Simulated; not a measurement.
**Redistribution: C3H7F + C3H5Cl → C2H4ClF + C4H8**

Species: C3H7F (2-fluoropropane) `CC(C)F`, singlet; C3H5Cl `C/C=C/Cl`, singlet; C2H4ClF (1-chloro-1-fluoroethane) `CC(F)Cl`, singlet; C4H8 (trans-2-butene) `C/C=C/C`, singlet. The partners trade CH3 for Cl; both sit on C, so the bond types are kept.

Shapes, held fixed at every level: PBE0-D4/def2-TZVP. Programs: an electronic-structure code. The zero-point and thermal change to 298 K, harmonic and unscaled (PBE0-D4/def2-TZVP), is -0.1 kJ/mol.

| level | kind | ΔH(298 K) (kJ/mol) | less CCSD(T)/CBS estimate | core time (sum over the molecules) |
| --- | --- | --- | --- | --- |
| HF/def2-SVP | Hartree–Fock | -2.2 | -3.0 | – |
| SPW92/def2-TZVPP | LDA | -1.2 | -2.0 | 14 s |
| r2SCAN-D4/def2-TZVPP | meta-GGA | -0.5 | -1.3 | 39 s |
| BHLYP-D4/def2-TZVPP | global hybrid | 0.0 | -0.8 | 26 s |
| wB97M-V/def2-TZVPP | range-separated hybrid | -0.6 | -1.4 | 91 s |
| MP2/def2-TZVPP | perturbation theory | +0.3 | -0.5 | – |
| CCSD(T)/CBS estimate | coupled cluster or CI | +0.8 | 0.0 | 14 min |

The highest level, CCSD(T)/CBS estimate, gives ΔH(298 K) = +0.8 kJ/mol; the levels span -2.2 to +0.8. That is about zero within the method's error. They disagree on the sign: 3 of 7 are positive. The column of differences is taken from that level and isn't an error. No measured value is set beside it here. The CBS estimate extrapolates MP2 from def2-TZVPP and def2-QZVPP and adds CCSD(T) − MP2 in the triple-zeta set, cores frozen. Core time is wall time times threads, on shared x86 and Arm servers, and rough.

Run times: 28 of the runs behind this (inputs of 8 to 12 atoms) took 0.85 s to 2 min of wall time each (median 3.5 s), on 2 to 4 threads of Arm Neoverse V1 or Intel Xeon Platinum 8488C (where recorded). Of these: BHLYP-D4/def2-TZVPP single point (4 runs), 1.8 to 2.5 s each; PBE0-D4/def2-TZVP vibrational analysis (4 runs), 46 s to 2 min each. The times give a sense of scale, and aren't a controlled comparison. Some hosts were shared, and the program was a development build.
